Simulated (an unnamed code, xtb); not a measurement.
## Ranking isomers of C5H9N

11 gas-phase structures of C5H9N, from a drawn sample of its isomers (lower ones may exist). Each was relaxed with GFN2-xTB; where two conformers were screened, the lower at r2SCAN-D4/def2-SVP is listed:

A. `CCCCC#N`, a singlet
B. `CN[C@@H]1C=CC1`, a singlet
C. `C=C[C@@H]1C[C@H]1N`, a singlet
D. `CCN1C=CC1`, a singlet
E. `C/C=C\C=N/C`, a singlet
F. `NC12CC(C1)C2`, a singlet
G. `[H]/N=C/CC1CC1`, a singlet
H. `[H]/N=C1/CC[C@H]1C`, a singlet
I. `C/N=C/C1CC1`, a singlet
J. `[H]/N=C\CC1CC1`, a singlet
K. `CC(C)(C)C#N`, a singlet

**Question.** Which do you expect lowest at r2SCAN-D4/def2-SVP, and how would the others follow?

**Answer.** Calculated order at r2SCAN-D4/def2-SVP: K (0.000), A (0.085), H (0.780), E (1.012), I (1.101), G (1.122), J (1.160), C (1.265), B (1.700), D (1.743), F (1.832) eV. Less than 1 kcal/mol parts I and G; G and J; B and D, so the order within those pairs means little.

Energies above the lowest of each column, in eV; the last columns are at B3LYP/def2-SVP geometries and were run for some of them only (a dash: not run or not comparable):

| structure | GFN2-xTB | HF/STO-3G | r2SCAN-D4/def2-SVP | B3LYP/def2-SVP | CCSD(T)/def2-SVP + ΔMP2/def2-TZVPP |
| --- | --- | --- | --- | --- | --- |
| K | 0.000 | 0.003 | 0.000 | 0.016 | 0.000 |
| A | 0.105 | 0.000 | 0.085 | 0.000 | 0.146 |
| H | 0.189 | 1.109 | 0.780 | 0.833 | 1.077 |
| E | 0.683 | 2.217 | 1.012 | 0.941 | 1.304 |
| I | 0.458 | 2.004 | 1.101 | 1.152 | 1.505 |
| G | 0.820 | 2.134 | 1.122 | 1.178 | 1.405 |
| J | 0.787 | 2.107 | 1.160 | – | – |
| C | 1.068 | 2.542 | 1.265 | 1.347 | 1.584 |
| B | 1.036 | 2.177 | 1.700 | – | – |
| D | 0.799 | 2.250 | 1.743 | – | – |
| F | 1.105 | 2.071 | 1.832 | – | – |

CCSD(T)/def2-SVP + ΔMP2/def2-TZVPP puts K lowest of those it was run on; B3LYP/def2-SVP picks A. CCSD(T)/def2-SVP + ΔMP2/def2-TZVPP orders those it was run on as K (0.000), A (0.146), H (1.077), E (1.304), G (1.405), I (1.505), C (1.584) eV. Flexible structures stand in one conformer each, not always the lowest. Frequencies (GFN2-xTB) were run for A, C, E, G, H, I, K alone. ΔMP2 is the change of the MP2 energy from the smaller to the larger basis.

Over these structures GFN2-xTB departs from r2SCAN-D4/def2-SVP by 0.256 eV on average once a common shift is removed. The r2SCAN-D4/def2-SVP energy: about 2 s on a shared host (unnamed code).

Hardware used for the timed runs behind this: 2 threads of Intel Xeon Platinum 8375C (Ice Lake). The machines were shared, and the unnamed code was a development build.
